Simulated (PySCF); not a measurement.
Constitutional and geometric isomers with formula C4H8. Gas-phase values, no solvent. One relaxed conformer stands for each flexible species; it need not be the lowest. Strings in code marks are SMILES.

The S1 excitation (TDA) from two functionals at the same geometries (CAM-B3LYP-D3(BJ)/def2-TZVP), both in PySCF: PBE-D3(BJ)/def2-TZVP and TPSSh-D3(BJ)/def2-TZVP. Excitations are Tamm–Dancoff values on a coarser integration grid. The basis has no diffuse functions, so Rydberg states are missing or too high.

```json
[
 {"species": "`C1(CC1)C`", "PBE-D3(BJ)/def2-TZVP (eV)": "7.46", "TPSSh-D3(BJ)/def2-TZVP (eV)": "8.00"},
 {"species": "`C(=C)CC` (C–C–C–C torsion 120°)", "PBE-D3(BJ)/def2-TZVP (eV)": "7.01", "TPSSh-D3(BJ)/def2-TZVP (eV)": "7.51"},
 {"species": "`C=C(C)C`", "PBE-D3(BJ)/def2-TZVP (eV)": "6.50", "TPSSh-D3(BJ)/def2-TZVP (eV)": "7.02"},
 {"species": "`C/C=C/C`", "PBE-D3(BJ)/def2-TZVP (eV)": "6.79", "TPSSh-D3(BJ)/def2-TZVP (eV)": "7.28"},
 {"species": "`C/C=C\\C`", "PBE-D3(BJ)/def2-TZVP (eV)": "6.48", "TPSSh-D3(BJ)/def2-TZVP (eV)": "6.98"},
 {"species": "`C1CCC1`", "PBE-D3(BJ)/def2-TZVP (eV)": "7.88", "TPSSh-D3(BJ)/def2-TZVP (eV)": "8.45"}
]
```

Over these rows, drawn at random from the members with no instability flagged (it was tested for open shells, ions and some series alone), PBE minus TPSSh-D3(BJ): mean -0.52 eV, from -0.57 eV to -0.49 eV.
